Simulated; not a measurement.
Bond stretch in Si2, singlet (an excited spin state: the ground state is a triplet).

Methods: RKS-PBE = restricted PBE/cc-pVDZ; RKS-PBE0 = restricted PBE0/cc-pVDZ run with an electronic-structure code; UKS-PBE = unrestricted PBE/cc-pVDZ; UKS-PBE0 = unrestricted PBE0/cc-pVDZ; FCI = full CI/cc-pVDZ, frozen core.

Cost and accuracy over the 10 points of the scan from 2.23 to 3.95 Å, with FCI as yardstick. Costs are rough ratios of core time on shared cores, each with its mean field (Kohn-Sham runs search longer for lower solutions than correlated ones do); the miss is the largest error against full CI of the curve after the mean shift, in kcal/mol.

Question: Which of them comes closest to FCI within 3 times the cost of the cheapest?

Answer: RKS-PBE, 17.5 kcal/mol off at most.

```
level     relative cost  largest error
--------  -------------  -------------
RKS-PBE               1           17.5
RKS-PBE0              1           27.1
UKS-PBE               7           12.9
UKS-PBE0              8            9.2
```

Costs within a factor of two of each other count as equal.

The scan ran from 1.59 to 7.59 Å; the errors and the remarks on spin contamination cover only 2.23 to 3.95 Å, beyond which full CI changes its symmetry label. The restricted form behind RKS-PBE, RKS-PBE0 keeps the bonding electrons paired and can't separate into open-shell fragments. The unrestricted solution behind UKS-PBE, UKS-PBE0 changes between 3.24 and 3.56 Å, which can leave a kink. The unrestricted determinant behind UKS-PBE is spin-contaminated at 2.23 to 3.95 Å (<S²> up to 1.8, against 0.00 for a pure singlet). The unrestricted determinant behind UKS-PBE0 is spin-contaminated at 2.23 to 3.95 Å (<S²> up to 1.9, against 0.00 for a pure singlet).
